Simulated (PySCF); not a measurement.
spiropentane, C5H8, SMILES C1CC12CC2, point group D2d.

Force field and properties: PBE0/pcSseg-1 (PySCF, grid level 2). Vibrational terms come from second-order perturbation theory with semi-diagonal cubic constants, by steps of ±0.6 along the normal coordinates of each isotopologue. The parent has the commonest isotopes.

Equilibrium geometry (Å):

```
atom        x        y        z
  C1  -1.2314  -0.8072  -0.1141
  C2  -1.2378   0.5355   0.5967
  C3  -0.0013   0.0005  -0.0052
  C4   1.4012  -0.2095   0.4027
  C5   1.0628   0.4820  -0.9070
  H6  -1.3194  -1.7043   0.4970
  H7  -1.7266  -0.8701  -1.0820
  H8  -1.3297   0.5334   1.6818
  H9  -1.7378   1.3675   0.1030
 H10   1.8044   0.4018   1.2088
 H11   1.8108  -1.2173   0.3523
 H12   1.2468  -0.0647  -1.8307
 H13   1.2405   1.5543  -0.9741
```

**Question.** Give the equilibrium and ground-state rotational constants (MHz) of parent; ²H at 6.

**Answer.** 
| species | Ae | Be | Ce | A0 | B0 | C0 | Δ0 (u Å²) | harmonic ZPE (cm⁻¹) |
| --- | --- | --- | --- | --- | --- | --- | --- | --- |
| parent | 10666 | 4201.3 | 4201.2 | 10556 | 4173.9 | 4174.3 | -47.888 | 25280 |
| ²H at 6 | 10164 | 4115.2 | 4038.4 | 10062 | 4089.1 | 4012 | -47.849 | 24570 |

Δ0 = Ic − Ia − Ib from the ground-state constants.

**Question.** How is the parent's vibrational correction B0 − Be made up?

**Answer.** 
| axis | harmonic | Coriolis | cubic | total (MHz) |
| --- | --- | --- | --- | --- |
| a | 15.5 | -16.7 | -108 | -110 |
| b | 3.76 | -2.2 | -29 | -27.5 |
| c | 3.76 | -2.2 | -28.4 | -26.8 |

**Question.** And its quartic centrifugal distortion constants from the harmonic force field?

**Answer.** Prolate symmetric top: D J = 0.688 kHz, D JK = 2.56 kHz, D K = 1.27 kHz.

Time and hardware: the PySCF run behind this (13 atoms in its input) took 31 min on one thread of Arm Neoverse V2, with a peak memory of 0.58 GiB. The host was shared, so the time is rough.
